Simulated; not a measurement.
# triplet BH3: levels of theory compared

We compute a comparison of 6 runs (UBLYP/3-21G, UPBE0/3-21G, USVWN5/3-21G, UB2PLYP/6-31G*, UHSE06/6-31G*, UCCSDT(Q)/3-21G) of triplet BH3. 

The results are computed with an electronic-structure code.

69 further runs of the same task are left out: 2 that didn't finish, 67 set aside as unsound or not needed.

## (1) The structure to begin with

The species is BH3 (4 atoms), meant as a triplet with charge 0. As SMILES of the parent species, `[H]B([H])[H]`. The coordinates come from a GFN2-xTB relaxation. That shape belongs to the parent species and isn't relaxed for this state.

Bond lengths: B1–H2 1.164 Å, B1–H3 1.165 Å, B1–H4 1.165 Å. Angles: H2–B1–H3 120.0°, H2–B1–H4 120.0°, H3–B1–H4 120.0°.

## (2) The energy at UBLYP/3-21G (run 1)

File molecule.yaml:

```yaml
crystal:
  periodic: [false, false, false]
  atoms:
    - {symbol: B, position_ang: [0.000060, 0.000030, -0.001400]}
    - {symbol: H, position_ang: [1.163870, -0.030320, 0.015280]}
    - {symbol: H, position_ang: [-0.555340, 1.023410, -0.018650]}
    - {symbol: H, position_ang: [-0.608600, -0.993120, 0.004770]}
basis:
  gaussian:
    orbitals: 3-21G.json
accuracy: high
magnetization:
  spin_polarized: true
  initial_magnetization: 2
total_charge: 0
hamiltonian:
  xc: {name: BLYP}
```

The basis set 3-21G is read from a file made from the Basis Set Exchange's data (not shown).

Launch:

```console
$ dft run molecule.yaml --threads 1 --pin off --max-ram 2610MiB --events-out events.jsonl --progress --plain --runs-dir runs
```

The program printed:

```text
Warning: RAYON_NUM_THREADS=1 ignored (pool sized by the plan → 1); use --threads N
Functional definition: BLYP
  name "BLYP"
  parameter beta = 0.0042
  parameter a = 0.04918
  parameter b = 0.132
  parameter c = 0.2533
  parameter d = 0.349
  exchange = b88_x(beta = beta)
  correlation = lyp_c(a = a, b = b, c = c, d = d)
294 factors; integrals over basis functions are off by at most 2.7e-9 eV
mean field evaluation 1: about -712.6082 eV, gradient 1.3e1 eV
mean field evaluation 2: about -712.1059 eV, gradient 1.5e1 eV
mean field evaluation 4: about -713.3488 eV, gradient 6.8e0 eV
mean field evaluation 8: about -713.5181 eV, gradient 5.3e0 eV
mean field evaluation 16: about -713.7942 eV, gradient 3.3e-5 eV
mean field evaluation 32: about -713.7943 eV, gradient 4.2e-6 eV
mean field -713.79436486 eV, -26.2314590812 hartree, gradient 5.4e-8 eV, S^2 2.001859; 6 other end points of the search recorded, 0 dependent functions left out
reference -713.79439997 eV, -26.2314603718 hartree; 5, 3 occupied and 10, 12 virtual orbitals, 294 factors
Total energy: -713.79439997 eV, -26.2314603718 hartree
```

It took 2.2 s on 1 thread of Arm Neoverse V1, shared host; peak memory 0.094 GiB.

## (3) The energy at UPBE0/3-21G (run 2)

File run.yaml:

```yaml
crystal:
  periodic: [false, false, false]
  atoms:
    - {symbol: B, position_ang: [0.000060, 0.000030, -0.001400]}
    - {symbol: H, position_ang: [1.163870, -0.030320, 0.015280]}
    - {symbol: H, position_ang: [-0.555340, 1.023410, -0.018650]}
    - {symbol: H, position_ang: [-0.608600, -0.993120, 0.004770]}
basis:
  gaussian:
    orbitals: 3-21G.json
magnetization:
  spin_polarized: true
  initial_magnetization: 2
hamiltonian:
  xc: {name: PBE0}
accuracy: high
```

The basis set 3-21G is read from a file made from the Basis Set Exchange's data (not shown).

Launch:

```console
$ dft run run.yaml --threads 1 --pin off --max-ram 2610MiB --events-out events.jsonl --progress --plain --runs-dir runs
```

The program printed:

```text
Warning: RAYON_NUM_THREADS=1 ignored (pool sized by the plan → 1); use --threads N
Functional definition: PBE0
  name "PBE0"
  parameter a = 0.25
  parameter kappa = 0.804
  parameter beta = 0.06672455060314922
  exchange = (1 - a)*pbe_x(kappa = kappa, mu = beta*pi^2/3) + a*exact_x
  correlation = pbe_c(beta = beta)
294 factors; integrals over basis functions are off by at most 2.7e-9 eV
mean field evaluation 1: about -712.6125 eV, gradient 9.0e0 eV
mean field evaluation 2: about -713.0455 eV, gradient 4.6e0 eV
mean field evaluation 4: about -713.2015 eV, gradient 7.7e-2 eV
mean field evaluation 8: about -713.1836 eV, gradient 7.7e-2 eV
mean field evaluation 16: about -713.1847 eV, gradient 3.3e-5 eV
mean field evaluation 32: about -713.1845 eV, gradient 9.0e-2 eV
mean field -713.18471750 eV, -26.2090549543 hartree, gradient 1.6e-8 eV, S^2 2.003079; 2 other end points of the search recorded, 0 dependent functions left out
reference -713.18471908 eV, -26.2090550122 hartree; 5, 3 occupied and 10, 12 virtual orbitals, 294 factors
Total energy: -713.18471908 eV, -26.2090550122 hartree
```

It took 2.5 s on 1 thread of Arm Neoverse V1, shared host; peak memory 0.095 GiB.

## (4) The energy at USVWN5/3-21G (run 3)

File molecule.yaml:

```yaml
crystal:
  periodic: [false, false, false]
  atoms:
    - symbol: B
      position_ang: [0.000060, 0.000030, -0.001400]
    - symbol: H
      position_ang: [1.163870, -0.030320, 0.015280]
    - symbol: H
      position_ang: [-0.555340, 1.023410, -0.018650]
    - symbol: H
      position_ang: [-0.608600, -0.993120, 0.004770]
basis:
  gaussian: {orbitals: 3-21G.json}
magnetization: {spin_polarized: true, initial_magnetization: 2}
hamiltonian: {xc: {name: SVWN5}}
accuracy: high
```

The basis set 3-21G is read from a file made from the Basis Set Exchange's data (not shown).

Launch:

```console
$ dft run molecule.yaml --threads 1 --pin off --max-ram 2610MiB --events-out events.jsonl --progress --plain --runs-dir runs
```

The program printed:

```text
Warning: RAYON_NUM_THREADS=1 ignored (pool sized by the plan → 1); use --threads N
Functional definition: SVWN5
  name "SVWN5"
  exchange = slater_x
  correlation = vwn5_c
294 factors; integrals over basis functions are off by at most 2.7e-9 eV
mean field evaluation 1: about -704.2486 eV, gradient 1.3e1 eV
mean field evaluation 2: about -703.8688 eV, gradient 1.5e1 eV
mean field evaluation 4: about -705.1185 eV, gradient 6.2e0 eV
mean field evaluation 8: about -705.1679 eV, gradient 5.7e0 eV
mean field evaluation 16: about -705.4751 eV, gradient 3.7e-5 eV
mean field evaluation 32: about -705.4752 eV, gradient 2.0e-6 eV
mean field -705.47523529 eV, -25.9257367085 hartree, gradient 1.2e-8 eV, S^2 2.001658; 6 other end points of the search recorded, 0 dependent functions left out
reference -705.47523709 eV, -25.9257367748 hartree; 5, 3 occupied and 10, 12 virtual orbitals, 294 factors
Total energy: -705.47523709 eV, -25.9257367748 hartree
```

Wall time 1.2 s (1 thread of Arm Neoverse V1, shared host).

Runs 4 to 5 aren't shown in full; the table further down has their settings and results.

## (5) A single-point energy at UCCSDT(Q)/3-21G (run 6)

File in.yaml:

```yaml
basis:
  gaussian: {orbitals: 3-21G.json}
crystal:
  periodic: [false, false, false]
  atoms:
    - symbol: B
      position_ang: [0.000060, 0.000030, -0.001400]
    - symbol: H
      position_ang: [1.163870, -0.030320, 0.015280]
    - symbol: H
      position_ang: [-0.555340, 1.023410, -0.018650]
    - symbol: H
      position_ang: [-0.608600, -0.993120, 0.004770]
magnetization: {spin_polarized: true, initial_magnetization: 2}
correlation: {method: ccsdt_q, frozen_orbitals: {B: 1, H: 0}}
accuracy: high
scf: {omitted_lower_state_checks: [cluster_reference, increment]}
```

The basis set 3-21G is read from a file made from the Basis Set Exchange's data (not shown).

Launch:

```console
$ dft run in.yaml --threads 1 --pin off --max-ram 2610MiB --events-out events.jsonl --progress --plain --runs-dir runs
```

The program printed:

```text
Warning: RAYON_NUM_THREADS=1 ignored (pool sized by the plan → 1); use --threads N
[... 13 lines left out ...]
1 core orbitals not correlated: weight in the atoms' cores, before any rotation towards them, 1.000 or more for the frozen orbitals, at most 0.000 for the correlated occupied ones
[... 34 lines left out ...]
Total energy: -710.30728617 eV, -26.1033113034 hartree
Checks for a lower state left out: cluster_reference, increment
```

Wall time 0.64 s (1 thread of Arm Neoverse V1, shared host).

## (6) The series

| run | level | frozen core orbitals | energy (Eh) | ⟨S²⟩ | wall time |
| --- | --- | --- | --- | --- | --- |
| 1 | UBLYP/3-21G | – | -26.231460 | 2.002 | 2.2 s |
| 2 | UPBE0/3-21G | – | -26.209055 | 2.003 | 2.5 s |
| 3 | USVWN5/3-21G | – | -25.925737 | 2.002 | 1.2 s |
| 4 | UB2PLYP/6-31G* (spherical functions) | 1 | -26.347939 | 2.010 | 3.6 s |
| 5 | UHSE06/6-31G* (spherical functions) | – | -26.355151 | 2.004 | 3.9 s |
| 6 | UCCSDT(Q)/3-21G | 1 | -26.103311 | 2.007 | 0.64 s |

## (7) Results

```
                                         quantity         value
                              run 6: total energy  -26.10331 Eh
run 6: correlation energy (1 core orbital frozen)     -70.7 mEh
         run 6: ⟨S²⟩ of the reference determinant         2.007
                             run 6: T1 diagnostic         0.028
```

**Reading.** Totals of different functionals can't be ranked against each other. All runs together took 14 s, the longest 3.9 s.
